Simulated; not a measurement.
Consider the formal hydrolysis of a C–C bond: `OC(F)C1C=C1` + H₂O → `OC(O)F` + `C1=CC1`.

Isolated molecules relaxed with PBE0-D4/def2-TZVP; ΔE leaves out vibrations. CCSD(T)/CBS is the MP2 limit (def2-TZVPP, def2-QZVPP) plus CCSD(T) − MP2 in def2-TZVPP, frozen cores. This one scheme is used for every species. Each species was taken in one conformer, which may not be the lowest.

`OC(F)C1C=C1`:

```xyz
11

O     0.456    1.776   -1.026
C     0.863    0.573   -0.495
F     0.934   -0.382   -1.493
C    -0.057    0.077    0.596
C    -1.225   -0.807    0.282
C    -0.237   -1.375    0.879
H    -0.495    1.735   -1.174
H     1.885    0.726   -0.134
H    -0.129    0.801    1.411
H    -2.207   -0.870   -0.154
H     0.212   -2.254    1.308
```

H₂O:

Z-matrix (Å, degrees):
```
O
H 1 0.960
H 1 0.960 2 105.1
```

`OC(O)F`:

Cartesian coordinates in Å:
```
O -0.838 -0.222 -0.825
C -0.170 0.146 0.326
O 1.191 0.071 0.205
F -0.616 -0.721 1.273
H -0.569 0.379 -1.527
H -0.405 1.163 0.656
H 1.407 -0.816 -0.108
```

`C1=CC1`:

Z-matrix (Å, degrees):
```
C
C 1 1.498
C 1 1.498 2 50.9
H 1 1.090 2 119.6 3 105.7
H 1 1.090 2 119.6 3 -105.7
H 2 1.076 1 145.6 3 -180.0
H 3 1.076 1 145.6 2 180.0
```

| species | SCS-MP2/def2-QZVPP energy (Eh) |
| --- | --- |
| `OC(F)C1C=C1` | -329.93404 |
| H₂O | -76.34808 |
| `OC(O)F` | -289.88299 |
| `C1=CC1` | -116.39163 |

Question: Work out ΔE.

Answer: ΔE = (-289.88299) + (-116.39163) − (-329.93404) − (-76.34808) = 0.00750 Eh = +4.7 kcal/mol. CCSD(T)/CBS gives +5.1 kcal/mol.

Largest T1 diagnostic among the species: 0.011.

In def2-TZVPP, CCSD(T) changes the Hartree–Fock value by +4.6 kcal/mol (the triples alone add +0.5 kcal/mol) and MP2 changes it by +5.9 kcal/mol. The D4 term adds +1.7 kcal/mol with B3LYP and +1.0 kcal/mol with PBE0; it sums over pairs of atoms, weighted by their polarisabilities, and B3LYP, whose exchange is more repulsive, gets the larger term.

B3LYP here is the variant with VWN-RPA as its local correlation; programs differ in this.

Wall times of runs on species here (3 to 11 atoms): PBE0-D4/def2-TZVPP single point (4 runs), 0.2 to 2.2 s each on 2 to 4 threads; CCSD(T)/def2-QZVPP single point, 1.4 s on 2 threads; PBE0-D4/def2-TZVP relaxation (4 runs), 0.8 to 19 s each on 2 to 4 threads; PBE0-D4/def2-TZVP vibrational analysis (3 runs), 0.8 to 60 s each on 2 to 4 threads; MP2/def2-QZVPP single point (2 runs), 12 to 19 s each on 2 to 4 threads; CCSD(T)/def2-TZVPP single point (4 runs), 0.3 s to 1.9 min each on 2 to 4 threads. They ran on various AMD EPYC, Arm Neoverse and Intel Xeon processors (where recorded). Some hosts were shared, so the times are rough. The program was a development build.
